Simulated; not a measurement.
One start relaxed at several levels (unnamed code in def2-TZVP; correlated levels with the program's default frozen cores; the program runs unrestricted): [hydrogen fluoride]+, multiplicity 2.

```xyz
2

F      0.4505    -0.0045    -0.0163
H     -0.4505     0.0045     0.0163
```
Charge +1, spin multiplicity 2.

CCSD(T) started from a stationary point reached with PBE0/def2-TZVP. Bonds are judged by distance (1.2 times the sum of covalent radii, 1.32 for bridging hydrogen, 1.5 where pieces are held stiffly; atoms across a flat four-ring of two O, N, S or halogen bridges, and doubly bridged s-block atoms, are not joined).

The multiplicity alone is fixed; the levels may sit in different spatial states.

```json
[
 {"level": "PBE", "first stationary point": "minimum", "lowering from it (kcal/mol)": "0.0", "final structure": "same bonds", "point group": "C∞v", "F–H bonds (Å)": "1.026", "lowest mode (cm⁻¹)": "2906", "rough cost (core-s, shared machine)": "5"},
 {"level": "r2SCAN", "first stationary point": "minimum", "lowering from it (kcal/mol)": "0.0", "final structure": "same bonds", "point group": "C∞v", "F–H bonds (Å)": "1.012", "lowest mode (cm⁻¹)": "3022", "rough cost (core-s, shared machine)": "8"},
 {"level": "B3LYP (VWN5)", "first stationary point": "minimum", "lowering from it (kcal/mol)": "0.0", "final structure": "same bonds", "point group": "C∞v", "F–H bonds (Å)": "1.017", "lowest mode (cm⁻¹)": "2980", "rough cost (core-s, shared machine)": "5"},
 {"level": "PBE0", "first stationary point": "minimum", "lowering from it (kcal/mol)": "0.0", "final structure": "same bonds", "point group": "C∞v", "F–H bonds (Å)": "1.009", "lowest mode (cm⁻¹)": "3056", "rough cost (core-s, shared machine)": "4"},
 {"level": "CCSD(T)", "first stationary point": "minimum", "lowering from it (kcal/mol)": "0.0", "final structure": "same bonds", "point group": "C∞v", "F–H bonds (Å)": "?", "lowest mode (cm⁻¹)": "?", "rough cost (core-s, shared machine)": "20 (from a pre-relaxed start)"}
]
```

**Question.** Estimate the withheld CCSD(T) entries.

**Answer.** 
- CCSD(T), F–H bonds (Å): 1.006
- CCSD(T), lowest mode (cm⁻¹): 3110

No other multiplicity that converged ends lower.
PBE, r2SCAN, B3LYP (VWN5), PBE0: At the end point <S²> = 0.75.
CCSD(T): At the end point <S²> of the reference = 0.75.
